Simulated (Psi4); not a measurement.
# HF/3-21G run of C3H5Cl (2-chloropropene)

What is the vertical singlet–triplet gap of C3H5Cl (2-chloropropene) at HF/3-21G? 

Program for the calculation: Psi4 1.11.

1 further run of the same task is left out (set aside as unsound or not needed). Runs told in other sessions of the task aren't counted.

## Step 1: The molecule

The species is C3H5Cl (9 atoms), meant as a singlet with charge 0. As SMILES, `C=C(C)Cl`. The shape is that of a PBE0-D4/def2-TZVP optimisation.

Bond lengths: C1–C2 1.323 Å, C2–C3 1.486 Å, C2–Cl4 1.739 Å, C1–H5 1.081 Å, C1–H6 1.083 Å, C3–H7 1.093 Å, C3–H8 1.093 Å, C3–H9 1.091 Å. Some angles: C1–C2–C3 126.4°, C1–C2–Cl4 119.8°, C3–C2–Cl4 113.8°, C2–C1–H5 122.1°, C2–C1–H6 119.5°, C2–C3–H7 110.6°, C2–C3–H8 110.6°, C2–C3–H9 110.3°, H5–C1–H6 118.4°, H7–C3–H8 107.3°.

## Step 2: Energy and gradient at HF/3-21G

c3h5cl.xyz

```xyz
9
C3H5Cl
C     -0.231310     1.302260    -0.474160
C     -0.190530    -0.019610    -0.427330
C      0.323140    -0.847030     0.695450
Cl    -0.777200    -0.951810    -1.773520
H     -0.621600     1.834610    -1.330690
H      0.135450     1.878140     0.367040
H     -0.459760    -1.507750     1.076110
H      1.148070    -1.480680     0.360190
H      0.673750    -0.208140     1.506920
```

calc.py

```python
import psi4

psi4.set_memory(2200000000)
psi4.set_num_threads(1)
psi4.core.set_output_file('c3h5cl.out', False)

with open('c3h5cl.xyz') as f:
    atoms = ''.join(f.readlines()[2:])
mol = psi4.geometry('0 1\n' + atoms + 'symmetry c1')

psi4.set_options({
    'basis': '3-21G',
    'puream': True,
    'e_convergence': 1e-09,
    'd_convergence': 1e-08,
    'scf_type': 'pk',
})

E, wfn = psi4.gradient('hf', return_wfn=True)
print('gradient / Eh bohr^-1')
print(E.np.round(6))
print(f'energy = {wfn.energy():.10f} Eh')
```

On the command line:

```
$ python calc.py
```

c3h5cl.out:

```text
[...]
  Running in c1 symmetry.
[...]
  Nuclear repulsion =  149.772381424033114
[...]
  Multiplicity = 1
[...]
  Nalpha       = 20
  Nbeta        = 20
[...]
    Number of basis functions: 50
[...]
   @RHF iter   1:  -573.07769094802075   -5.06294e-01   5.96426e-03 DIIS/ADIIS
[...]
   @RHF iter  12:  -573.13767754633591   -7.95808e-13   2.72687e-09 DIIS
[...]
    Orbital Energies [Eh]
    ---------------------
    Doubly Occupied:
       1A   -104.098527     2A    -11.256436     3A    -11.187125
       4A    -11.185140     5A    -10.494695     6A     -7.958690
       7A     -7.954155     8A     -7.953983     9A     -1.176669
      10A     -1.034462    11A     -0.967294    12A     -0.743588
      13A     -0.650023    14A     -0.632406    15A     -0.600075
      16A     -0.548154    17A     -0.509119    18A     -0.489208
      19A     -0.448010    20A     -0.364295
[...]
  @RHF Final Energy:  -573.13767754633591
   => Energetics <=
    Nuclear Repulsion Energy =            149.7723814240331137
    One-Electron Energy =               -1085.3160076545727861
    Two-Electron Energy =                 362.4059486842037359
    Total Energy =                       -573.1376775463359081
[...]
 Multipole Moments:
 ------------------------------------------------------------------------------------
     Multipole            Electronic (a.u.)      Nuclear  (a.u.)        Total (a.u.)
 ------------------------------------------------------------------------------------
 L = 1.  Multiply by 2.5417464519 to convert [e a0] to [Debye]
 Dipole X            :         -2.5815307            2.8962868            0.3147561
 Dipole Y            :         -2.3420841            2.7217043            0.3796201
 Dipole Z            :         -5.8628049            6.5806737            0.7178688
 Magnitude           :                                                    0.8709297
[...]
  -Total Gradient:
     Atom            X                  Y                   Z
    ------   -----------------  -----------------  -----------------
       1       -0.001295571522     0.011718794614    -0.002527444093
       2       -0.010653848617    -0.045406949638    -0.025429683784
       3       -0.004700813488     0.006984125968    -0.010253762894
       4        0.014887325340     0.023727180352     0.034173891329
       5       -0.003174335049     0.003562008386    -0.006981432866
       6        0.003194559226     0.003109710345     0.007253936678
       7       -0.003886802068    -0.004044594068     0.001617245953
       8        0.003918426635    -0.003894091740    -0.001861875419
       9        0.001711059541     0.004243815773     0.004009125096
[...]
```

Standard output:

```text
gradient / Eh bohr^-1
[[-0.001296  0.011719 -0.002527]
 [-0.010654 -0.045407 -0.02543 ]
 [-0.004701  0.006984 -0.010254]
 [ 0.014887  0.023727  0.034174]
 [-0.003174  0.003562 -0.006981]
 [ 0.003195  0.00311   0.007254]
 [-0.003887 -0.004045  0.001617]
 [ 0.003918 -0.003894 -0.001862]
 [ 0.001711  0.004244  0.004009]]
energy = -573.1376775463 Eh
```

Run time: 1.6 s. Hardware: 1 thread of Intel Xeon 6975P-C (Granite Rapids), shared host; peak memory 0.19 GiB.

## Step 3: The triplet, same level

job.in

```
memory 2200 MB

molecule molecule1 {
  0 3
  C     -0.231310     1.302260    -0.474160
  C     -0.190530    -0.019610    -0.427330
  C      0.323140    -0.847030     0.695450
  Cl    -0.777200    -0.951810    -1.773520
  H     -0.621600     1.834610    -1.330690
  H      0.135450     1.878140     0.367040
  H     -0.459760    -1.507750     1.076110
  H      1.148070    -1.480680     0.360190
  H      0.673750    -0.208140     1.506920
  units angstrom
  symmetry c1
  no_reorient
  no_com
}

set basis 3-21G
set reference uhf
set puream true
set e_convergence 1e-09
set d_convergence 1e-08
set scf_type pk
set maxiter 100

E, wfn = gradient("scf", return_wfn=True)
oeprop(wfn, "MULLIKEN_CHARGES", "LOWDIN_CHARGES", "DIPOLE")
```

On the command line:

```
$ psi4 -i job.in -o job.out -n 1
```

job.out (excerpt; [...] marks lines left out):

```text
[...]
  Running in c1 symmetry.
[...]
  Nuclear repulsion =  149.772381424033114
[...]
  Multiplicity = 3
[...]
  Nalpha       = 21
  Nbeta        = 19
[...]
    Number of basis functions: 50
[...]
   @UHF iter   1:  -572.92630529631379   -3.54908e-01   5.57842e-03 ADIIS/DIIS
[...]
   @UHF iter  15:  -573.00860231901220   -2.27374e-13   6.75104e-09 DIIS
[...]
   @S^2 Observed:                2.024940372E+00
[...]
  @UHF Final Energy:  -573.00860231901220
   => Energetics <=
    Nuclear Repulsion Energy =            149.7723814240331137
    One-Electron Energy =               -1085.1846955938317478
    Two-Electron Energy =                 362.4037118507864079
    Total Energy =                       -573.0086023190121978
  UHF NO Occupations:
  HONO-2 :   19  A 1.9947749
  HONO-1 :   20  A 1.0000000
  HONO-0 :   21  A 1.0000000
  LUNO+0 :   22  A 0.0052251
  LUNO+1 :   23  A 0.0030984
[...]
  -Total Gradient:
     Atom            X                  Y                   Z
    ------   -----------------  -----------------  -----------------
       1        0.007431316224    -0.215591091352     0.009418500515
       2       -0.018086745607     0.193028656464    -0.034142751605
       3       -0.002583330066     0.002022270225    -0.005689009058
       4        0.013862164546     0.016148596756     0.031632282782
       5       -0.003585538406     0.002129802200    -0.007968987780
       6        0.003636841944     0.001540967760     0.008207797758
       7       -0.003711364452    -0.001937069672    -0.000903030663
       8        0.001844441717    -0.001822211155    -0.003400983455
       9        0.001192214093     0.004480078771     0.002846181521
[...]
 Multipole Moments:
 ------------------------------------------------------------------------------------
[...]
  Mulliken Charges: (a.u.)
   Center  Symbol    Alpha    Beta     Spin     Total
       1     C     3.80490  2.56833  1.23657 -0.37323
       2     C     3.72248  2.59502  1.12746 -0.31750
       3     C     3.17388  3.40491 -0.23103 -0.57879
       4    CL     8.42619  8.46944 -0.04325  0.10436
       5     H     0.32002  0.43431 -0.11429  0.24568
       6     H     0.32612  0.44071 -0.11459  0.23317
       7     H     0.41470  0.35063  0.06407  0.23468
       8     H     0.41483  0.35054  0.06430  0.23463
       9     H     0.39688  0.38612  0.01076  0.21700
   Total alpha = 21.00000, Total beta = 19.00000, Total charge = -0.00000
[...]
```

Wall time 1.6 s (1 thread of Intel Xeon 6975P-C (Granite Rapids), shared host); peak memory 0.19 GiB.

## Step 4: Summary of results

Level: HF/3-21G.

| quantity | value |
| --- | --- |
| singlet: total energy | -573.13768 Eh |
| singlet: dipole moment | 2.21 D |
| singlet: HOMO energy | -9.91 eV |
| singlet: LUMO energy | 4.47 eV |
| singlet: HOMO–LUMO gap | 14.38 eV |
| singlet: largest force on an atom | 2.732 eV/Å |
| triplet: total energy | -573.00860 Eh |
| triplet: dipole moment | 2.13 D |
| triplet: HOMO energy (highest over α and β) | -6.71 eV |
| triplet: LUMO energy (lowest over α and β) | 1.04 eV |
| triplet: ⟨S²⟩ | 2.025 |
| triplet: largest force on an atom | 11.103 eV/Å |
| vertical energy of the triplet above the singlet | 3.512 eV |

At this shape the triplet lies 3.51 eV (339 kJ/mol) above the singlet. The largest force (singlet) is 2.73 eV/Å: the shape isn't a stationary point for this species at this level. With no_com the log's rotational constants are taken about the origin, not the centre of mass, so they aren't the molecule's.
